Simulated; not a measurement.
System: sulfur atom, S (charge 0, triplet).

Parts of the frozen-core correlation energy in cc-pVDZ (unnamed code hartree). Frozen orbitals: 5; correlated occupied orbitals by spin: 4 and 2; virtual: 9 and 11. Open shells are spin-unrestricted. Spin-orbit coupling is left out. No relativistic terms.

```json
[
 {"term": "reference (HF)", "value": "-397.49680"},
 {"term": "MP2 opposite-spin", "value": "-0.06310"},
 {"term": "MP2 same-spin", "value": "…"},
 {"term": "CCSD correlation", "value": "…"},
 {"term": "(T)", "value": "…"},
 {"term": "CCSDT minus CCSD(T)", "value": "-0.00026"},
 {"term": "CCSDT(Q) minus CCSD(T)", "value": "-0.00036"},
 {"term": "T1 diagnostic", "value": "0.007"},
 {"term": "largest doubles amplitude", "value": "0.053"},
 {"term": "<S^2> of the reference", "value": "2.007"}
]
```

Problem. What belongs in the gaps?

Solution. 
- MP2 same-spin, value: -0.02070
- CCSD correlation, value: -0.10261
- (T), value: -0.00114
